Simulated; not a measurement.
A run for the program: R-CCSD(T)/aug-cc-pVDZ on C2H2 (SMILES C#C) with ghost functions, monomers drawn apart or pushed together.

Input:
```yaml
crystal:
  periodic: [false, false, false]
  atoms:
    - {symbol: C, position_ang: [-0.14136296, 0.60135673, -0.49772889]}
    - {symbol: C, position_ang: [0.33868034, -0.29403580, 0.13533121]}
    - {symbol: H, position_ang: [-0.56670585, 1.39547260, -1.06143003]}
    - {symbol: H, position_ang: [0.76126688, -1.08504836, 0.70559523]}
basis:
  gaussian:
    orbitals: aug-cc-pVDZ
    ghost_atoms:
      - {symbol: C, position_ang: [0.13201378, -0.65259879, 3.21785291]}
      - {symbol: O, position_ang: [-0.42257426, 0.07823990, 3.86804505]}
magnetization: {spin_polarized: false}
correlation: {method: ccsd_t, electrons: outside_noble_gas}
scf: {lower_state_search: off}
```

Output:

```
WARN dft: RAYON_NUM_THREADS=2 ignored (pool sized by the plan → 2); use --threads N
Functional definition: HF
these checks for a lower state are left out or cut short: stability, starts, cluster_reference, orbital_swaps, neighbouring_geometries, increment
integrals: 0.14 GiB planned
905 factors; integrals over basis functions are off by at most 5.7e-4 eV
mean field: 0.17 GiB planned
mean field evaluation 1: about -2089.0877 eV, gradient 2.3e1 eV
mean field evaluation 2: about -2089.0879 eV, gradient 2.3e1 eV
mean field evaluation 4: about -2090.6072 eV, gradient 1.6e0 eV
mean field evaluation 8: about -2090.6170 eV, gradient 3.7e-5 eV
mean field -2090.61703244 eV, -76.8287588709 hartree, gradient 1.7e-6 eV, S^2 0.000000; 0 other end points of the search recorded, 0 dependent functions left out
2 core orbitals not correlated
reference -2090.61703244 eV, -76.8287588709 hartree; 5, 5 occupied and 103, 103 virtual orbitals, 905 factors
second order -7.13432562 eV of doubles, -0.00000000 eV of singles
coupled cluster: 0.44 GiB planned
cycle   1  -7.28346104 eV  change   -1.5e-1 eV  update   6.5e-2
cycle   2  -7.51463577 eV  change   -2.3e-1 eV  update   2.2e-2
cycle   3  -7.56944307 eV  change   -5.5e-2 eV  update   1.0e-2
cycle   4  -7.57509909 eV  change   -5.7e-3 eV  update   3.1e-3
cycle   5  -7.57629953 eV  change   -1.2e-3 eV  update   7.6e-4
cycle   6  -7.57640573 eV  change   -1.1e-4 eV  update   2.0e-4
cycle   7  -7.57645951 eV  change   -5.4e-5 eV  update   5.4e-5
cycle   8  -7.57648833 eV  change   -2.9e-5 eV  update   1.8e-5
cycle   9  -7.57648633 eV  change    2.0e-6 eV  update   4.8e-6
perturbative correction -0.33044989 eV, -0.0121438094 hartree
Total energy: -2098.52396866 eV, -77.1193334175 hartree
Checks for a lower state left out: stability, starts, cluster_reference, orbital_swaps, neighbouring_geometries, increment
```

Self-consistency was reached.

Cost: about 4 core-seconds (a rough figure).
